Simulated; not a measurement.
# FH3NSi: composite energy at a relaxed geometry in Python

The task is a composite energy at a relaxed geometry, for FH3NSi. SMILES: [NH][SiH2]F.

All numbers are computed with an electronic-structure code through its Python package. The levels of theory stand in the script.

### Step 1. Starting point

Bond lengths: N1–Si2 1.698 Å, Si2–F3 1.587 Å, N1–H4 0.989 Å, Si2–H5 1.499 Å, Si2–H6 1.497 Å. Angles: N1–Si2–F3 105.9°, N1–Si2–H5 108.9°, N1–Si2–H6 111.0°, F3–Si2–H5 109.5°, F3–Si2–H6 110.8°, H5–Si2–H6 110.5°, Si2–N1–H4 107.1°.

The script holds or builds the structure itself.

### Step 2. The script

fh3nsi.py

```python
"""Relax FH3NSi cheaply, then refine its energy."""

import itertools
import warnings

import dft as az
from ase.data import atomic_numbers, covalent_radii
import numpy as np


def main() -> None:
    warnings.simplefilter("ignore", az.DeckWarning)

    geometry_ang = [
        ("N", (-1.287, 0.0948, -0.3338)),
        ("Si", (0.3251, 0.155, 0.1967)),
        ("F", (0.6172, -1.2558, 0.8627)),
        ("H", (-1.358, -0.6626, -0.9654)),
        ("H", (1.2203, 0.3426, -0.9914)),
        ("H", (0.5245, 1.262, 1.1849)),
    ]
    fh3nsi = az.Crystal.molecule()
    for symbol, xyz in geometry_ang:
        fh3nsi = fh3nsi.atom(symbol, xyz)

    calc = (
        fh3nsi.calculation()
        .basis(gaussian="def2-SVP")
        .functional("r2scan")
        .spin("collinear", total=1)
    )
    symbols = [site.symbol for site in fh3nsi.cartesian_sites]
    start = np.array([site.position_ang for site in fh3nsi.cartesian_sites], dtype=float)
    rep = calc.relax(force_tolerance=0.01, max_steps=100).run().report
    end = np.array(rep["positions_ang"])
    # pairs closer than 1.2 times the sum of covalent radii, before or after
    radius = [covalent_radii[atomic_numbers[s]] for s in symbols]
    span = lambda where, i, j: np.linalg.norm(where[i] - where[j])
    bonded = [(i, j) for i, j in itertools.combinations(range(len(symbols)), 2) if min(span(start, i, j), span(end, i, j)) < 1.2 * (radius[i] + radius[j])]
    print("pair        before    after (A)")
    for i, j in bonded:
        print(f"{symbols[i]}{i}-{symbols[j]}{j}".ljust(10), f"{span(start, i, j):8.4f} {span(end, i, j):8.4f}")
    for first, second in list(itertools.combinations(bonded, 2)):
        shared = set(first) & set(second)
        if shared and symbols[(j := shared.pop())] != "H":
            i, k = sorted((set(first) | set(second)) - {j})
            u, v = end[i] - end[j], end[k] - end[j]
            angle = np.degrees(np.arccos(np.clip(u @ v / np.linalg.norm(u) / np.linalg.norm(v), -1, 1)))
            print(f"final angle {symbols[i]}{i}-{symbols[j]}{j}-{symbols[k]}{k}: {angle:.2f} deg")

    minimum = az.Crystal.molecule()
    for symbol, place in zip(symbols, end):
        minimum = minimum.atom(symbol, place.tolist())
    at_minimum = minimum.calculation().spin("collinear", total=1)
    # MP2 extrapolated to the basis limit, plus the small-basis difference CCSD(T) - MP2
    level = lambda method, basis: at_minimum.basis(gaussian=basis).correlation(method).run().report
    small, large, cluster = level("mp2", "cc-pVDZ"), level("mp2", "cc-pVTZ"), level("ccsd_t", "cc-pVDZ")
    corr = lambda each: (each["free_energy_ev"] - each["reference_energy_ev"]) / 27.211386246
    mp2_limit = (27 * corr(large) - 8 * corr(small)) / 19
    pieces = {"HF / cc-pVTZ": large["reference_energy_ev"] / 27.211386246, "MP2 correlation, DZ-TZ limit": mp2_limit, "CCSD(T) - MP2 / cc-pVDZ": corr(cluster) - corr(small)}
    for name, value in pieces.items():
        print(f"{name:32s} {value:14.6f} Ha")
    print(f"{'sum':32s} {sum(pieces.values()):14.6f} Ha")
    print("T1 diagnostic", round(cluster["correlation"]["coupled_cluster"]["t1_diagnostic"], 4))


if __name__ == "__main__":
    main()
```

### Step 3. Launch

The run is started by

```sh
> python fh3nsi.py
```

Standard output:

```text
pair        before    after (A)
N0-Si1       1.6982   1.7338
N0-H3        0.9887   1.0271
Si1-F2       1.5872   1.6291
Si1-H4       1.4994   1.4884
Si1-H5       1.4972   1.4883
final angle Si1-N0-H3: 119.00 deg
final angle N0-Si1-F2: 115.65 deg
final angle N0-Si1-H4: 106.87 deg
final angle N0-Si1-H5: 106.98 deg
final angle F2-Si1-H4: 107.77 deg
final angle F2-Si1-H5: 107.75 deg
final angle H4-Si1-H5: 111.91 deg
HF / cc-pVTZ                        -444.680853 Ha
MP2 correlation, DZ-TZ limit          -0.598458 Ha
CCSD(T) - MP2 / cc-pVDZ               -0.041551 Ha
sum                                 -445.320862 Ha
T1 diagnostic 0.0139
```

Wall time 75 s (1 thread of Arm Neoverse V2, shared host); peak memory 0.32 GiB.

A comment line of the script is reworded here; the code is as run.

### Step 4. The relaxation of run 0, step by step

The steps of the relaxation:

| step | E - E(step 1) (eV) | largest force component (eV/Å) |
| --- | --- | --- |
| 1 | 0.0000 | 1.5960 |
| 2 | -0.1504 | 0.7241 |
| 3 | -0.1163 | 2.3919 |
| 4 | -0.2128 | 0.3721 |
| 5 | -0.2458 | 0.2548 |
| 6 | -0.2436 | 0.3340 |
| 7 | -0.2617 | 0.1707 |
| 8 | -0.2723 | 0.0914 |
| 9 | -0.2760 | 0.0072 |
| 10 | -0.2759 | 0.1308 |
| 11 | -0.2761 | 0.0714 |
| 12 | -0.2763 | 0.0029 |

Step 1 is the start. Steps 3, 6, 10 were tried and not accepted.

Before: Bond lengths: N1–Si2 1.698 Å, Si2–F3 1.587 Å, N1–H4 0.989 Å, Si2–H5 1.499 Å, Si2–H6 1.497 Å. Angles: N1–Si2–F3 105.9°, N1–Si2–H5 108.9°, N1–Si2–H6 111.0°, F3–Si2–H5 109.5°, F3–Si2–H6 110.8°, H5–Si2–H6 110.5°, Si2–N1–H4 107.1°.

After: Bond lengths: N1–Si2 1.734 Å, Si2–F3 1.629 Å, N1–H4 1.027 Å, Si2–H5 1.488 Å, Si2–H6 1.488 Å. Angles: N1–Si2–F3 115.6°, N1–Si2–H5 106.9°, N1–Si2–H6 107.0°, F3–Si2–H5 107.8°, F3–Si2–H6 107.8°, H5–Si2–H6 111.9°, Si2–N1–H4 119.0°.

Run 0 is this relaxation; the runs after it count from 1.

### Step 5. Run by run

One row for each of the 3 runs:

```tsv
run	basis	method	energy (eV)	<S²>	iterations in all	CPU time (s)
1	cc-pVDZ	mp2	-12109.5115	0.76	29	0.84
2	cc-pVTZ	mp2	-12115.2138	0.76	25	3.9
3	cc-pVDZ	ccsd_t	-12110.6422	0.76	79	6.6
```

### Step 6. Outcome

| quantity | value |
| --- | --- |
| T1 diagnostic | 0.0139 |
| composite energy | -445.320862 Ha |
| runs compared | 3 |

The dearest, run 3, took some 7.9 times as long as run 1. A T1 diagnostic under about 0.02 supports a single-reference treatment, as here. Run 0: The relaxation took 8 moves; the largest shift is 0.488 Å, of atom 4 (H). The sum leaves out core correlation, relativity, the Hartree-Fock basis error and zero-point energy; a DZ-TZ extrapolation is rough. The species is open-shell (spin multiplicity 2). Inner cores stay frozen, so this is valence correlation. For Al to Cl the sets with a tight d function, cc-pV(X+d)Z, are usual. An extrapolation from small basis sets is rough.
